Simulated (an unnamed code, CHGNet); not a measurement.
Equilibrium volume per atom (Å³/atom) of solids drawn from the class of sulfides, selenides and tellurides, at two levels: the machine-learned potential CHGNet 0.3.0 (trained on PBE and PBE+U data), and PBE in the unnamed code (plane waves, PAW).

| solid | CHGNet 0.3.0 | PBE | shift (%) |
|---|---|---|---|
| GeSe (Pnma, No. 62) | 25.08 | 24.62 | -1.8 |
| SiSe₂ (Ibam, No. 72) | 34.87 | 36.76 | +5.4 |
| chalcopyrite CuGaSe₂ | 22.55 | 22.64 | +0.4 |
| GeS (Pnma, No. 62) | 24.28 | 22.03 | -9.3 |
| HgS (P3₂21, No. 154) | 28.96 | 28.08 | -3.0 |
| GaS (P6₃/mmc, No. 194) | 23.42 | 25.36 | +8.3 |

The shifts run from -9.3 % to +8.3 %, with a median of -0.7 %.

Over all 6 rows PBE is the larger in 3.

Database compounds that came out metallic weren't drawn.

Run without spin polarisation: GeSe, SiSe2, chalcopyrite CuGaSe2, GeS, HgS.

Spin–orbit coupling is left out, also for the solids with elements from indium on (HgS); its size isn't shown.

Caveats: PBE was run without a dispersion correction, so it holds chains (HgS, SiSe₂) and layers (GaS) too weakly together, and the PBE cells of HgS and SiSe₂ are over a tenth larger than the published ones; the gap of the solid is closed in this run (PBE: chalcopyrite CuGaSe2). The unnamed code's density-functional and Hartree–Fock values are scalar-relativistic unless marked +SOC, with PAW data made under PBE.

The unnamed code is a first-principles code.
